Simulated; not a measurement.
Bulk modulus B0 (GPa) of solids drawn from the class of intermetallic compounds, at two levels: PBE (PAW), and HSE06 (PAW).

```
solid                    PBE  HSE06  shift (%)
----------------------  ----  -----  ---------
CsCl-type PdIn           109    129      +18.3
antifluorite Mg2Ge      49.6   54.5       +9.9
antifluorite Mg2Sn      40.4   45.4      +12.4
fluorite PtAl2           129    140       +8.5
L1₂ (Cu3Au-type) Al3Sc  86.6   91.7       +5.9
fluorite AuAl2           105    114       +8.6
L1₂ (Cu3Au-type) Ni3Fe   195    186       -4.6
L1₂ (Cu3Au-type) Ni3Al   182    179       -1.6
```

The shifts run from -4.6 % to +18.3 %, with a median of +8.5 %.

Of 8 rows, HSE06 is the larger in 6 and the smaller in 2.

The program's runs of these crystals have no spin polarisation, but for L1₂ (Cu3Au-type) Ni3Fe, L1₂ (Cu3Au-type) Ni3Al. Meta-GGAs and exact exchange favour moments, which can bear on L1₂ (Cu3Au-type) Ni3Fe, L1₂ (Cu3Au-type) Ni3Al.

Density-functional runs with spin start from parallel moments for L1₂ (Cu3Au-type) Ni3Fe, parallel moments for L1₂ (Cu3Au-type) Ni3Al.

Spin–orbit coupling is left out, also for the solids with elements from indium on (CsCl-type PdIn, antifluorite Mg2Sn, fluorite PtAl2, fluorite AuAl2); its size isn't shown.

Exact exchange on metals is sensitive to the k mesh.

Each level is taken at its own relaxed cell. Caveats: the gap of the solid is closed in this run (PBE: antifluorite Mg2Sn). The program's density-functional and Hartree–Fock values are scalar-relativistic unless marked +SOC, with PAW data made under PBE.
